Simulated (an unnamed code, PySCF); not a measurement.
Species: CCl$_{2}$ (charge 0, singlet). 
Coordinates optimised at B3LYP-D3(BJ)/def2-TZVP (unnamed code):
```xyz
3

Cl    -1.4025    -0.2001     0.0210
C     -0.0305     0.8441     0.0088
Cl     1.4133    -0.0978    -0.0241
```
Unstable Hartree-Fock reference: Cl[C]Cl.

Property: enthalpy of formation at 298 K (from the atomisation energy, B3LYP-D3(BJ)/def2-TZVP harmonic zero-point and thermal terms from PySCF, and the atoms' enthalpies of formation in the G2/97 table; no spin-orbit terms, and no core term in the frozen-core levels), in kcal/mol. Cores are frozen in the correlated levels unless marked. UHF or UKS for open shells. Spin-orbit coupling is left out. Non-relativistic. The coupled-cluster limit lacks core correlation, which all-electron functionals hold. Basis-set limits of correlation are two-point, X^-3; Hartree-Fock from the larger set.

| level | program | enthalpy of formation at 298 K (kcal/mol) |
|---|---|---|
| HF/STO-3G | unnamed code | 141.1 |
| HF/aug-cc-pV(T+d)Z | unnamed code | 138.0 |
| PBE-D4/def2-TZVPD | unnamed code + dftd4 | 34.0 |
| BLYP/def2-TZVPD | unnamed code | 52.2 |

Problem. What does CCSD(T)/CBS(cc-pV(T+d)Z,cc-pV(Q+d)Z) (unnamed code) give?

Solution. 54.4 kcal/mol, so BLYP/def2-TZVPD differs from it by -2.2 kcal/mol.
